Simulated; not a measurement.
C8H18 can be A, `CCC(C)(C)C(C)C`, or B, `CC(C)C(C)C(C)C`.

Program: an electronic-structure code. Geometries: PBE0-D4/def2-TZVP. ΔE: electronic, gas phase. CCSD(T)/CBS is the MP2 limit (def2-TZVPP, def2-QZVPP) plus CCSD(T) − MP2 in def2-TZVPP, frozen cores. DFT in def2-TZVPP. Each species was taken in one conformer, which may not be the lowest.

**Question.** Which isomer does CCSD(T)/CBS put lower? Give the gap. (Best estimate.)

**Answer.** Computed: A, by 2.1 kcal/mol.

**Question.** Give E(B) − E(A) in kcal/mol with MP2/def2-TZVPP, CCSD(T)/def2-SVP, CCSD/def2-TZVPP, BLYP-D4, B2PLYP, PBE-D4, ωB97M-V. (Best estimate.)

**Answer.** The calculation gave: MP2/def2-TZVPP 2.7, CCSD(T)/def2-SVP 2.0, CCSD/def2-TZVPP 1.7, BLYP-D4 1.4, B2PLYP 1.2, PBE-D4 1.5, ωB97M-V 1.9. None reverses the order clearly.

Largest T1 diagnostic: 0.009.

Leaving LDA and LC-ωPBE aside and taking each functional with its dispersion term where it has one, the values, not all of them listed here, spread over 0.7 kcal/mol, from B2PLYP to B97M-V. LDA lies +1.6 kcal/mol from PBE without D4. In def2-TZVPP, CCSD(T) changes the Hartree–Fock value by +2.1 kcal/mol (the triples alone add +0.3 kcal/mol) and MP2 changes it by +2.7 kcal/mol.

Wall times of runs on species here (26 atoms): BLYP-D4/def2-TZVPP single point (2 runs), 1.9 to 2 s each; CCSD(T)/def2-TZVPP single point (2 runs), 22 to 27 s each. They ran on one NVIDIA H100 GPU, with 6 threads (processor not recorded). Some GPUs were shared, and the program was a development build.
